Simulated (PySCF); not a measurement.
Species: C₅H₇Cl.
Atom-mapped SMILES: `[CH3:1][C@:2]1([Cl:3])[CH:4]=[CH:5][CH2:6]1` (hydrogens: H7, H8, H9 on C1; H10 on C4; H11 on C5; H12, H13 on C6)

Cartesian coordinates in Å at the PBE0-D3(BJ)/def2-SVP level; atoms count from 1:
```xyz
13
C5H7Cl angstrom
C      1.7479   -0.4985   -0.4941
C      0.4162   -1.1634   -0.2317
Cl     0.6587   -2.9585   -0.2007
C     -0.7568   -0.7441   -1.0801
C     -1.4360   -0.2373   -0.0414
C     -0.4065   -0.6386    0.9873
H      1.6209    0.5952   -0.5042
H      2.4736   -0.7666    0.2875
H      2.1531   -0.8140   -1.4663
H     -0.9329   -0.8217   -2.1553
H     -2.3911    0.2869    0.0457
H      0.0744    0.1743    1.5569
H     -0.7132   -1.4356    1.6809
```

Level of theory: core-valence-separated Tamm–Dancoff BHandHLYP/aug-pcX-1 (pcseg-1 on H, def2-SVPD on Cl) in PySCF, non-relativistic, gas phase, PBE0-D3(BJ)/def2-SVP geometry. The energies are unshifted.

The lowest roots of each edge with f over 0.003 (five at most, numbered afresh; weaker and dark ones are left out), with transition dipoles (au) in the frame of the coordinates:

```
root  edge  E (eV)       f       μx       μy       μz
   1     C  282.66  0.0578  -0.0437  -0.0794   0.0114
   2     C  282.72  0.0635  -0.0425  -0.0847   0.0135
   3     C  285.22  0.0680  -0.0132   0.0977  -0.0024
   4     C  285.64  0.0092  -0.0325  -0.0152   0.0056
   5     C  285.96  0.0128   0.0051  -0.0424   0.0013
```

Question: Molecules are fixed in this frame and the field points along y. What effective strengths 3 f cos²θ do the roots have (θ between field and μ)?

Answer: root 1 (C5): 0.131, root 2 (C4): 0.149, root 3 (C2): 0.200, root 4 (C1): 0.005, root 5 (C1): 0.038. Root 3 is the strongest. Averaged over all orientations cos²θ is 1/3, which gives f back.

The PySCF run behind this (13 atoms in its input) needed 38 s on one thread (processor not recorded).
